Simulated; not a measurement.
Band gap of ReS2 (P-1, No. 2; cell taken from a computed entry) at several levels of theory

No measured value is used here.

| level (code) | value (eV) | cell (Å³/atom) |
|---|---|---|
| LDA | 1.28 | 18.83 |
| PBEsol | 1.30 | 18.83 |
| r²SCAN | 1.41 | 18.83 |
| r²SCAN-D4 | 1.34 | 18.58 |
| r²SCAN+rVV10 | 1.32 | 18.46 |

Computed values are for a static lattice. Levels without +SOC have no spin–orbit coupling; where heavier elements are present it shifts gaps, mostly down, and can invert bands. The crystal itself was run without spin with LDA, PBEsol, r²SCAN, r²SCAN-D4, r²SCAN+rVV10; a magnetic state was not tried in these runs. r²SCAN-D4, r²SCAN+rVV10: the gap is read on the k mesh or supercell of the run alone and can be too large. r²SCAN-D4, r²SCAN+rVV10: the relaxation could not lower the start's symmetry, so the cell can be a saddle point above a distorted one. Values are at the PBEsol cell; r²SCAN-D4 at the level's own equilibrium cell; r²SCAN+rVV10 at the level's own relaxed cell. Cutoffs and k meshes differ between the levels. The program's density-functional and Hartree–Fock values are scalar-relativistic unless marked +SOC, with PAW data made under PBE.

The program is a first-principles code.
